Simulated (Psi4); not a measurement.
# CHO2 (SMILES [O]C=O): UPBE/cc-pVTZ

Aim: the energy change on altering one bond length of CHO2 at UPBE/cc-pVTZ, from 2 runs. 

The results are computed with Psi4 1.11.

1 further run of the same task is left out (set aside as unsound or not needed).

## 1. The system as given

CHO2: 4 atoms, total charge 0, spin state doublet. SMILES: `[O]C=O`. The coordinates come from a PBE0-D4/def2-TZVP relaxation.

Bond lengths: O1–C2 1.215 Å, C2–O3 1.215 Å, C2–H4 1.171 Å. Angles: O1–C2–O3 145.7°, O1–C2–H4 107.1°, O3–C2–H4 107.1°.

## 2. Energy and gradient at UPBE/cc-pVTZ

File input.json:

```json
{
 "schema_name": "qcschema_input",
 "schema_version": 1,
 "molecule": {
  "schema_name": "qcschema_molecule",
  "schema_version": 2,
  "symbols": ["O", "C", "O", "H"],
  "geometry": [-2.15258703, 0.07596699, 0.91065902, -0.00850377, -0.18462624, 0.13417055, 1.91712715, -1.42712117, 0.26078221, 0.34922139, 1.42220788, -1.34416219],
  "molecular_charge": 0,
  "molecular_multiplicity": 2,
  "fix_symmetry": "c1"
 },
 "driver": "gradient",
 "model": {
  "method": "pbe",
  "basis": "cc-pVTZ"
 },
 "keywords": {
  "reference": "uks",
  "puream": true,
  "e_convergence": 1e-09,
  "d_convergence": 1e-08,
  "scf_type": "pk",
  "dft_radial_points": 99,
  "dft_spherical_points": 590,
  "maxiter": 200,
  "scf_properties": ["MULLIKEN_CHARGES", "QUADRUPOLE", "DIPOLE"]
 }
}
```

Run with:

```
$ psi4 --qcschema input.json -n 1 --memory 1600MB
```

stdout, shortened:

```text
[...]
                   'protocols': {'error_correction': {'default_policy': True, 'policies': None},
                                 'native_files': 'none',
[...]
  Running in c1 symmetry.
[...]
  Nuclear repulsion =   63.539037274927765
[...]
  Multiplicity = 2
[...]
  Nalpha       = 12
  Nbeta        = 11
[...]
    Number of basis functions: 104
[...]
   @UKS iter   1:  -188.81694237367816   -1.60000e-01   6.14855e-03 DIIS/ADIIS
[...]
   @UKS iter  12:  -188.96719465165609   -2.21689e-12   3.87833e-09 DIIS
[...]
   @S^2 Observed:                7.530129925E-01
[...]
    Orbital Energies [Eh]
    ---------------------
    Alpha Occupied:
       1A    -18.817985     2A    -18.817969     3A    -10.042415
       4A     -1.050391     5A     -0.991942     6A     -0.571740
       7A     -0.478366     8A     -0.453871     9A     -0.439539
      10A     -0.318879    11A     -0.314265    12A     -0.282047
    Alpha Virtual:
      13A     -0.040327    14A      0.021388    15A      0.104722
      16A      0.176016    17A      0.234397    18A      0.286128
      19A      0.294280    20A      0.372685    21A      0.442570
      22A      0.489436    23A      0.507385    24A      0.508637
      25A      0.536058    26A      0.560517    27A      0.637109
[...]
  @UKS Final Energy:  -188.96719465165609
   => Energetics <=
    Nuclear Repulsion Energy =             63.5390372749277645
    One-Electron Energy =                -384.0743303277724294
    Two-Electron Energy =                 154.2589479794359022
    DFT Exchange-Correlation Energy =     -22.6908495782473096
    Empirical Dispersion Energy =           0.0000000000000000
    VV10 Nonlocal Energy =                  0.0000000000000000
    Total Energy =                       -188.9671946516560865
[...]
 Multipole Moments:
 ------------------------------------------------------------------------------------
     Multipole            Electronic (a.u.)      Nuclear  (a.u.)        Total (a.u.)
 ------------------------------------------------------------------------------------
 L = 1.  Multiply by 2.5417464519 to convert [e a0] to [Debye]
 Dipole X            :         -0.1217628            0.2118088            0.0900460
 Dipole Y            :         -0.5473573            0.9515203            0.4041630
 Dipole Z            :          0.5035467           -0.8753769           -0.3718302
 Magnitude           :                                                    0.5565193
 L = 2.  Multiply by 1.3450342976 to convert [e a0^2] to [Debye ang]
 Quadrupole XX       :        -81.1045968           66.4871061          -14.6174907
 Quadrupole XY       :         24.5853110          -23.4045848            1.1807262
[...]
  Mulliken Charges: (a.u.)
   Center  Symbol    Alpha    Beta     Spin     Total
       1     O     4.25983  3.90771  0.35213 -0.16754
       2     C     2.86391  2.92921 -0.06530  0.20688
       3     O     4.25988  3.90762  0.35225 -0.16750
       4     H     0.61638  0.25545  0.36093  0.12817
   Total alpha = 12.00000, Total beta = 11.00000, Total charge =  0.00000
[...]
  -Total Gradient:
     Atom            X                  Y                   Z
    ------   -----------------  -----------------  -----------------
       1        0.024632620767    -0.002998215115    -0.008922382781
       2       -0.001962847367    -0.008951515081     0.008232797998
       3       -0.022155992901     0.014298755031    -0.001464206161
       4       -0.000513433817    -0.002347470967     0.002152365159
[...]
```

The result, in JSON:

```text
{
 "driver": "gradient",
 "model": {
  "method": "pbe",
  "basis": "cc-pVTZ"
 },
 "success": true,
 "return_result": [0.02463262076711037, -0.0029982151150222958, -0.008922382780506999, -0.00196284736710731, -0.008951515080502181, 0.00823279799753436, -0.022155992900776966, 0.014298755030573373, -0.001464206161320862, -0.0005134338174042248, -0.002347470967291959, 0.002152365159304684],
 "properties": {
  "calcinfo_nbasis": 104,
  "calcinfo_nmo": 104,
  "calcinfo_nalpha": 12,
  "calcinfo_nbeta": 11,
  "calcinfo_natom": 4,
  "nuclear_repulsion_energy": 63.539037274927765,
  "return_energy": -188.9671946516561,
  "return_gradient": [0.02463262076711037, -0.0029982151150222958, -0.008922382780506999, -0.00196284736710731, -0.008951515080502181, 0.00823279799753436, -0.022155992900776966, 0.014298755030573373, -0.001464206161320862, -0.0005134338174042248, -0.002347470967291959, 0.002152365159304684],
  "scf_one_electron_energy": -384.07433032777243,
  "scf_two_electron_energy": 154.2589479794359,
  "scf_xc_energy": -22.69084957824731,
  "scf_dipole_moment": [0.09004598434656583, 0.40416301729032744, -0.3718301873619212],
  "scf_total_energy": -188.9671946516561,
  "scf_total_gradient": [0.02463262076711037, -0.0029982151150222958, -0.008922382780506999, -0.00196284736710731, -0.008951515080502181, 0.00823279799753436, -0.022155992900776966, 0.014298755030573373, -0.001464206161320862, -0.0005134338174042248, -0.002347470967291959, 0.002152365159304684],
  "scf_iterations": 12
 }
}
```

Run time: 20 s. Hardware: 1 thread of Intel Xeon 6975P-C (Granite Rapids), shared host; peak memory 0.67 GiB.

## 3. The distorted shape at the same level

File run.py:

```python
import psi4

psi4.set_memory('1600 MB')
psi4.set_num_threads(1)
psi4.set_output_file('cho2.out', False)

mol = psi4.geometry("""
0 2
O
C 1 1.5789
O 2 1.21456 1 145.7459
H 2 1.170828 3 107.11907 1 -179.99323
symmetry c1
no_reorient
no_com
""")

psi4.set_options({
    'basis': 'cc-pVTZ',
    'reference': 'uks',
    'puream': True,
    'e_convergence': 1e-09,
    'd_convergence': 1e-08,
    'scf_type': 'pk',
    'dft_radial_points': 99,
    'dft_spherical_points': 590,
    'maxiter': 200,
})

E = psi4.gradient('pbe', molecule=mol)
print('gradient / Eh bohr^-1')
print(E.np.round(6))
for k, v in sorted(psi4.core.scalar_variables().items()):
    print(f'{k:45s} {v:18.10f}')
```

Run with:

```
$ python run.py
```

cho2.out, shortened:

```text
[...]
  Running in c1 symmetry.
[...]
  Nuclear repulsion =   56.496833989339379
[...]
  Multiplicity = 2
[...]
  Nalpha       = 12
  Nbeta        = 11
[...]
    Number of basis functions: 104
[...]
   @UKS iter   1:  -188.78630417116304   -4.99833e-01   5.57373e-03 DIIS/ADIIS
[...]
   @UKS iter  15:  -188.90830329860978   -6.65068e-12   5.80305e-09 DIIS
[...]
   @S^2 Observed:                7.543856030E-01
[...]
  @UKS Final Energy:  -188.90830329860978
   => Energetics <=
    Nuclear Repulsion Energy =             56.4968339893393789
    One-Electron Energy =                -370.2288883149677190
    Two-Electron Energy =                 147.3288690368924563
    DFT Exchange-Correlation Energy =     -22.5051180098739181
    Empirical Dispersion Energy =           0.0000000000000000
    VV10 Nonlocal Energy =                  0.0000000000000000
    Total Energy =                       -188.9083032986097805
[...]
 Multipole Moments:
 ------------------------------------------------------------------------------------
     Multipole            Electronic (a.u.)      Nuclear  (a.u.)        Total (a.u.)
 ------------------------------------------------------------------------------------
 L = 1.  Multiply by 2.5417464519 to convert [e a0] to [Debye]
 Dipole X            :         -0.0000909            0.0001211            0.0000302
 Dipole Y            :         -0.7727306            1.2520223            0.4792918
 Dipole Z            :         -0.2442659            0.5068802            0.2626143
 Magnitude           :                                                    0.5465225
[...]
  -Total Gradient:
     Atom            X                  Y                   Z
    ------   -----------------  -----------------  -----------------
       1        0.000001848511     0.005616377049    -0.110617938317
       2       -0.000012081886    -0.029343821649     0.036926416878
       3        0.000005459105     0.011560625542     0.041901416249
       4        0.000004772596     0.012165660161     0.031794276303
[...]
```

The script printed:

```text
Memory set to   1.490 GiB by Python driver.
  Threads set to 1 by Python driver.
gradient / Eh bohr^-1
[[ 2.00000e-06  5.61600e-03 -1.10618e-01]
 [-1.20000e-05 -2.93440e-02  3.69260e-02]
 [ 5.00000e-06  1.15610e-02  4.19010e-02]
 [ 5.00000e-06  1.21660e-02  3.17940e-02]]
CURRENT ENERGY                                   -188.9083032986
CURRENT REFERENCE ENERGY                         -188.9083032986
DD SOLVATION ENERGY                                 0.0000000000
DFT FUNCTIONAL TOTAL ENERGY                      -188.9083032986
DFT TOTAL ENERGY                                 -188.9083032986
DFT VV10 ENERGY                                     0.0000000000
DFT XC ENERGY                                     -22.5051180099
GRID ELECTRONS ALPHA                               11.9999999745
GRID ELECTRONS BETA                                10.9999999747
GRID ELECTRONS TOTAL                               22.9999999492
NUCLEAR REPULSION ENERGY                           56.4968339893
ONE-ELECTRON ENERGY                              -370.2288883150
PCM POLARIZATION ENERGY                             0.0000000000
PE ENERGY                                           0.0000000000
SCF ITERATION ENERGY                             -188.9083032986
SCF ITERATIONS                                     15.0000000000
SCF TOTAL ENERGY                                 -188.9083032986
TWO-ELECTRON ENERGY                               147.3288690369
XC GRID RADIAL POINTS                              99.0000000000
XC GRID SPHERICAL POINTS                          590.0000000000
XC GRID TOTAL POINTS                           224825.0000000000
```

Run time: 22 s. Hardware: 1 thread of Intel Xeon 6975P-C (Granite Rapids), shared host; peak memory 0.65 GiB.

## 4. What came out

At UPBE/cc-pVTZ:

| quantity | value |
| --- | --- |
| first shape: total energy | -188.96719 Eh |
| first shape: dipole moment | 1.41 D |
| first shape: HOMO energy (highest over α and β) | -7.67 eV |
| first shape: LUMO energy (lowest over α and β) | -6.31 eV |
| first shape: ⟨S²⟩ | 0.753 |
| first shape: largest force on an atom | 1.358 eV/Å |
| distorted shape: total energy | -188.90830 Eh |
| distorted shape: dipole moment | 1.39 D |
| distorted shape: HOMO energy (highest over α and β) | -7.60 eV |
| distorted shape: LUMO energy (lowest over α and β) | -6.48 eV |
| distorted shape: ⟨S²⟩ | 0.754 |
| distorted shape: largest force on an atom | 5.696 eV/Å |
| energy change with the O1–C2 bond stretched from 1.215 to 1.579 Å | 1.603 eV |

What this shows: With the O1–C2 bond stretched from 1.215 to 1.579 Å the energy rises by 1.60 eV (155 kJ/mol). The first shape isn't relaxed at this level, so the change isn't measured from a minimum. The largest force (first shape) is 1.36 eV/Å: the shape isn't a stationary point for this species at this level.
